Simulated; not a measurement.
Program: an electronic-structure code.

Input:

```yaml
crystal:
  periodic: [false, false, false]
  atoms:
    - { symbol: Si, position_ang: [0.000373, 0.0, -0.286071] }
    - { symbol: H, position_ang: [-0.000194, 0.0, 2.328684] }
    - { symbol: H, position_ang: [1.424238, 0.0, -0.710242] }
    - { symbol: H, position_ang: [-0.711547, 1.233094, -0.710302] }
    - { symbol: H, position_ang: [-0.711547, -1.233094, -0.710302] }
    - { symbol: F, position_ang: [7.6e-05, 0.0, 3.269634] }
magnetization:
  spin_polarized: true
  initial_magnetization: 1
basis:
  gaussian: { orbitals: "6-31G*" }
hamiltonian:
  xc: b3lyp
neb:
  order_check: false
  images: 9
  f_tol: 0.05
  max_iterations: 8
  final_atoms:
    - { symbol: Si, position_ang: [-0.12378843, -0.22408278, -0.26966184] }
    - { symbol: H, position_ang: [-0.20088471, -0.22057044, 2.68174227] }
    - { symbol: H, position_ang: [1.35888129, -0.11384256, -0.30143051] }
    - { symbol: H, position_ang: [-0.77100053, 1.115926, -0.30079337] }
    - { symbol: H, position_ang: [-0.62151506, -1.0847404, -1.38204148] }
  initial_path: idpp
```

Run as:

```bash
$ dft run input.yaml --threads 1 --pin off --max-ram 2048MiB --backend cpu --events-out ev --progress --plain --runs-dir out
```

Task: What happens when this is run?

Result: The program refused the input.

```
Error: invalid value for `neb.final_atoms`: lists 5 atoms but crystal.atoms has 6 — the final endpoint must contain the same atoms in the same order
```

The B3LYP/6-31G* path search behind this (6 atoms in its input) lasted 0.02 s of wall time on one thread of Arm Neoverse V2. The host was shared, so the time is rough. The program was a development build.
